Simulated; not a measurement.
Calculated with an electronic-structure code (gas phase, PBE0-D4/def2-TZVP geometries, no zero-point term in ΔE). CBS: MP2 limit from def2 TZ/QZ plus the TZ coupled-cluster correction, frozen cores. Functionals use def2-TZVPP. B3LYP here is the variant with VWN-RPA as its local correlation; programs differ in this. One conformer a species, not always the lowest.

Reaction (substitution at a C–C bond): `C=CC(C)(C)C` + `CCS` → `C=CSCC` + `CC(C)C`

```
             level  ΔE (kJ/mol)  difference from CCSD(T)/CBS
           PBE0-D4         -5.6                         -9.1
          B3LYP-D4         -5.9                         -9.4
           ωB97M-V          2.3                         -1.2
            r2SCAN         -8.8                        -12.3
              PBE0         -7.5                        -11.0
             B3LYP         -9.0                        -12.5
SCS-MP2/def2-TZVPP          5.0                          1.5
   CCSD/def2-TZVPP          7.2                          3.7
CCSD(T)/def2-TZVPP          5.8                          2.3
SCS-MP2/def2-QZVPP          3.8                          0.3
       CCSD(T)/CBS          3.5                            0
```

Largest T1 diagnostic among the species: 0.011.

From PBE to PBE0 (25 % exact exchange), in def2-TZVPP and without D4, ΔE moves by +6.1 kJ/mol. The D4 term adds +3.1 kJ/mol with B3LYP and +1.9 kJ/mol with PBE0; it sums over pairs of atoms, weighted by their polarisabilities, and B3LYP, whose exchange is more repulsive, gets the larger term.

CCSD(T)/CBS has its own doubt, a few kJ/mol and more with outer-core shells, so smaller differences from it don't rank the levels.

Wall times of runs on species here (9 to 18 atoms): PBE0-D4/def2-TZVPP single point (4 runs), 1.4 to 6.5 s each on 2 to 4 threads, plus one NVIDIA H100 GPU for 2 of the runs; PBE0-D4/def2-TZVP vibrational analysis (2 runs), 50 to 83 s each on 4 threads. They ran on various AMD EPYC and Intel Xeon processors. The hosts and some GPUs were shared with other jobs. The program was a development build.
